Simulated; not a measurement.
**Relaxing curium (dhcp)**

Method: DFT, LDA (PW92), plane waves (420 eV) with PAW, scalar-relativistic. The PAW files were generated under PBE, with cores re-solved for the functional.

k-point mesh 10×10×3, Fermi-Dirac smearing 0.05 eV, starting moments 7.00 ×4 μB. The volume is held at 103.0 % of the element's usual volume; shape and atoms relax.

Starting structure:

```yaml
crystal:
  lattice:
    - [3.5222800764, 0.0, 0.0]
    - [-1.7611400383, 3.0503840254, 0.0]
    - [0.0, 0.0, 11.5037667297]
  atoms:
    - { symbol: Cm, position: [0.0, 0.0, 0.0], spin: 7.0 }
    - { symbol: Cm, position: [0.0, 0.0, 0.5], spin: 7.0 }
    - { symbol: Cm, position: [0.3333333333, 0.6666666667, 0.25], spin: 7.0 }
    - { symbol: Cm, position: [0.6666666667, 0.3333333333, 0.75], spin: 7.0 }
hamiltonian:
  xc: lda
  pseudopotentials:
    kind: paw
    paw:
      Cm: "pseudopotentials/Cm.paw"
basis:
  ecutwfc: 420
  fft_grid_basis: typed
kpoints:
  mp_grid: { grid: [10, 10, 3], shift: [0, 0, 0] }
magnetization:
  spin_polarized: true
scf:
  occupations: { method: fermi_dirac, width: 0.05 }
relax:
  max_steps: 60
  f_tol: 0.01
  cell: { fix: [volume] }
```

What cell and pressure does it end with?

P6_3/mmc (spin ignored) with a = 3.533 Å, c = 11.431 Å (c/a = 3.235), at -6.2 GPa.

How much energy does the relaxation gain?

0.4 meV per atom.

Which magnetic state does it end in?

ferromagnetic, net 6.93 μB per atom; moments 6.76 ×2, 6.74 ×2 μB.

The f occupation was not exhaustively searched.

Run time: the run behind this (4 atoms in its input) took 43 s on 4 threads (processor not recorded). The program was a development build.
